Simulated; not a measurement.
Pulling on the N1–H2 bond and 2 like it together in NH3 (SMILES N) (multiplicity 1 held, fragments rigid). Energies count from the point at 1.014 Å.
Geometry at that point (charge 0, multiplicity 1):
```xyz
4

N      0.00036    -0.00091     0.11165
H     -0.58557    -0.73738    -0.26462
H     -0.34891     0.87822    -0.25226
H      0.93195    -0.13449    -0.26464
```

R- and RO- levels are restricted; in cc, def2 and unpolarised 6-31G sets they are followed outwards from rest. Unrestricted levels (U-) break spin symmetry where that is lower. Active spaces are followed from a long bond inwards. Levels need not reach the same state.

Cores are frozen in the correlated methods.

Programs: an electronic-structure code with Gaussian orbitals. Each number belongs to the level named beside it.

One of these levels gives -57.19 kcal/mol for the energy at R = 3.243 Å. Which?
A) R-HF/cc-pVDZ
B) R-CCSD(T)/cc-pVDZ
C) U-SCS-MP2/cc-pVDZ
D) CASSCF(6,6)/cc-pVDZ

B, R-CCSD(T)/cc-pVDZ. The others give 609.56 (R-HF/cc-pVDZ), 267.62 (U-SCS-MP2/cc-pVDZ), 238.56 (CASSCF(6,6)/cc-pVDZ). The negative value is a failure of restricted coupled cluster, not the true energy of the stretched bonds: with three N–H bonds pulled this far its curve has turned over and fallen below the intact molecule, whereas breaking the bonds costs energy.

Doubts at one or more of the structures used: a restricted determinant that unrestricted orbitals would lower (R-HF/cc-pVDZ, R-CCSD(T)/cc-pVDZ); a spin-contaminated determinant (U-SCS-MP2/cc-pVDZ); other coupled-cluster roots lie near (R-CCSD(T)/cc-pVDZ); T1 above 0.05 (R-CCSD(T)/cc-pVDZ).
